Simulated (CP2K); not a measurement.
**CH2BN (SMILES BC#N): PM3**

Aim: the energy change on altering one bond length of CH2BN at PM3, from 2 runs. 

Program for the calculation: CP2K 2026.2.

1 further run of the same task is left out (it didn't finish). Runs told in other sessions of the task aren't counted.

### Step 1. The molecule

CH2BN has 5 atoms, charge 0, and is taken as a singlet. As SMILES, `BC#N`. The shape is that of a PBE0-D4/def2-TZVP optimisation.

Bond lengths: B1–C2 1.522 Å, C2–N3 1.154 Å, B1–H4 1.189 Å, B1–H5 1.189 Å. Angles: B1–C2–N3 180.0°, C2–B1–H4 118.9°, C2–B1–H5 118.9°, H4–B1–H5 122.2°.

### Step 2. The energy at PM3

molecule.inp reads:

```
&FORCE_EVAL
  METHOD Quickstep
  &DFT
    CHARGE 0
    MULTIPLICITY 1
    # Quickstep
    &QS
      METHOD PM3
      EPS_DEFAULT 1.0E-10
      &SE
        &COULOMB
          CUTOFF [angstrom] 50
          RC_RANGE [angstrom] 0
        &END COULOMB
        &EXCHANGE
          CUTOFF [angstrom] 50
          RC_RANGE [angstrom] 0
        &END EXCHANGE
      &END SE
    &END QS
    # cluster boundary conditions
    &POISSON
      PERIODIC NONE
      POISSON_SOLVER ANALYTIC
    &END POISSON
    &SCF
      SCF_GUESS ATOMIC
      EPS_SCF 1.0E-07
      MAX_SCF 100
      &DIAGONALIZATION
        ALGORITHM STANDARD
      &END DIAGONALIZATION
      &MIXING
        METHOD DIRECT_P_MIXING
        ALPHA 0.4
      &END MIXING
    &END SCF
    # extra output
    &PRINT
      &MOMENTS
        PERIODIC F
        REFERENCE COM
        MAX_MOMENT 1
      &END MOMENTS
      &MO ON
        ENERGIES T
        OCCUPATION_NUMBERS T
        NDIGITS 6
        &EACH
          QS_SCF 0
        &END EACH
        ADD_LAST NUMERIC
      &END MO
      &HIRSHFELD OFF
      &END HIRSHFELD
    &END PRINT
  &END DFT
  &SUBSYS
    # box in angstrom
    &CELL
      ABC [angstrom] 17.5 19.1 18.5
      PERIODIC NONE
    &END CELL
    &COORD
      UNIT bohr
      B     -0.4142280     0.8339361    -0.6460974
      C      0.6665064    -1.3165722     0.9272886
      N      1.4862696    -2.9472169     2.1206507
      H     -1.4065232     0.3541347    -2.6032867
      H     -0.2379165     2.9366344     0.1233991
    &END COORD
    &TOPOLOGY
      &CENTER_COORDINATES
      &END CENTER_COORDINATES
    &END TOPOLOGY
  &END SUBSYS
&END FORCE_EVAL
&GLOBAL
  PROJECT molecule
  RUN_TYPE ENERGY
  PRINT_LEVEL MEDIUM
&END GLOBAL
```

Command:

```
$ OMP_NUM_THREADS=1 cp2k.psmp -i molecule.inp -o molecule.out
```

The program printed, shortened:

```text
CP2K| version string:                                       CP2K version 2026.2
[...]
 GLOBAL| Method name                                                        CP2K
[...]
 GLOBAL| Run type                                                         ENERGY
[...]
                             - Atoms:                                          5
[...]
                             - Spherical basis functions:                     14
[...]
 Number of electrons:                                                         14
[...]
     1 P_Mix/Diag. 0.40E+00    0.0     0.73347412        -9.9314030683 -9.93E+00
[...]
    21 DIIS/Diag.  0.47E-07    0.0     0.00000009       -13.5266913300  1.95E-14
  *** SCF run converged in    21 steps ***
  Core-core repulsion energy [eV]:                            485.97267755222146
  Core Hamiltonian energy [eV]:                              -562.61939238038360
  Two-electron integral energy [eV]:                         -582.86655052473679
  Electronic energy [eV]:                                    -854.05266764275200
  Total energy [eV]:                                         -368.07999009053054
  Atomic reference energy [eV]:                               369.81402331635439
  Heat of formation [kcal/mol]:                                39.98775931443699
[...]
 SE_DIPOLE| Moment [Debye]          1.11528171      -2.21923489       1.62382110
 SE_DIPOLE| Derivative [a.u.]       0.00000000       0.00000000       0.00000000
 ENERGY| Total FORCE_EVAL ( QS ) energy [hartree]            -13.526691330027507
[...]
```

Wall time 0.28 s (1 thread of Arm Neoverse V1, shared host).

### Step 3. The distorted shape

job.inp reads:

```
&GLOBAL
   PROJECT job
   RUN_TYPE ENERGY
   PRINT_LEVEL MEDIUM
&END GLOBAL

&FORCE_EVAL
   METHOD Quickstep
   &DFT
      # Quickstep
      &QS
         METHOD PM3
         EPS_DEFAULT 1.0E-10
         &SE
            &COULOMB
               CUTOFF [angstrom] 50
               RC_RANGE [angstrom] 0
            &END COULOMB
            &EXCHANGE
               CUTOFF [angstrom] 50
               RC_RANGE [angstrom] 0
            &END EXCHANGE
         &END SE
      &END QS
      # cluster boundary conditions
      &POISSON
         PERIODIC NONE
         POISSON_SOLVER ANALYTIC
      &END POISSON
      # SCF settings
      &SCF
         SCF_GUESS ATOMIC
         EPS_SCF 1.0E-07
         MAX_SCF 100
         &DIAGONALIZATION
            ALGORITHM STANDARD
         &END DIAGONALIZATION
         &MIXING
            METHOD DIRECT_P_MIXING
            ALPHA 0.4
         &END MIXING
      &END SCF
      &PRINT
         &MOMENTS
            PERIODIC F
            REFERENCE COM
            MAX_MOMENT 1
         &END MOMENTS
         &MO ON
            ENERGIES T
            OCCUPATION_NUMBERS T
            NDIGITS 6
            &EACH
               QS_SCF 0
            &END EACH
            ADD_LAST NUMERIC
         &END MO
         &HIRSHFELD OFF
         &END HIRSHFELD
      &END PRINT
   &END DFT
   &SUBSYS
      # vacuum box
      &CELL
         ABC 18.2 19.1 19.7
         PERIODIC NONE
      &END CELL
      &COORD
         UNIT bohr
         B      0.7765168     1.4096922     1.7025091
         C      1.8572512    -0.7408161     3.2758950
         N      2.6770144    -2.3714608     4.4692571
         H     -1.4065232     0.3541347    -2.6032867
         H      0.9528283     3.5123905     2.4720055
      &END COORD
      &TOPOLOGY
         &CENTER_COORDINATES
         &END CENTER_COORDINATES
      &END TOPOLOGY
   &END SUBSYS
&END FORCE_EVAL
```

Command:

```
$ OMP_NUM_THREADS=1 cp2k.psmp job.inp > job.out
```

The program printed, shortened:

```text
CP2K| version string:                                       CP2K version 2026.2
[...]
 GLOBAL| Method name                                                        CP2K
[...]
 GLOBAL| Run type                                                         ENERGY
[...]
                             - Atoms:                                          5
[...]
                             - Spherical basis functions:                     14
[...]
 Number of electrons:                                                         14
[...]
     1 P_Mix/Diag. 0.40E+00    0.0     0.85349744       -10.0186225894 -1.00E+01
[...]
    25 DIIS/Diag.  0.72E-07    0.0     0.00000005       -13.3341033356 -4.26E-14
  *** SCF run converged in    25 steps ***
  Core-core repulsion energy [eV]:                            460.05256767422628
  Core Hamiltonian energy [eV]:                              -556.66920288299696
  Two-electron integral energy [eV]:                         -532.44553808013848
  Electronic energy [eV]:                                    -822.89197192306619
  Total energy [eV]:                                         -362.83940424883991
  Atomic reference energy [eV]:                               369.81402331635439
  Heat of formation [kcal/mol]:                               160.83854935890105
[...]
 SE_DIPOLE| Moment [Debye]          0.46391199      -2.27071289       0.39407578
 SE_DIPOLE| Derivative [a.u.]       0.00000000       0.00000000       0.00000000
 ENERGY| Total FORCE_EVAL ( QS ) energy [hartree]            -13.334103335630893
[...]
```

Run time: 0.28 s. Hardware: 1 thread of Arm Neoverse V1, shared host.

### Step 4. Summary of results

Level: PM3.

| quantity | value |
| --- | --- |
| first shape: total energy | -13.52669 Eh |
| first shape: dipole moment | 2.97 D |
| first shape: HOMO energy | -11.90 eV |
| first shape: heat of formation | 40.0 kcal/mol |
| distorted shape: total energy | -13.33410 Eh |
| distorted shape: dipole moment | 2.35 D |
| distorted shape: HOMO energy | -8.70 eV |
| distorted shape: heat of formation | 160.8 kcal/mol |
| energy change with the B1–H4 bond stretched from 1.189 to 2.615 Å | 5.241 eV |

In words: With the B1–H4 bond stretched from 1.189 to 2.615 Å the energy rises by 5.24 eV (506 kJ/mol). The first shape isn't relaxed at this level, so the change isn't measured from a minimum. A restricted reference can't describe the breaking bond well at this length.
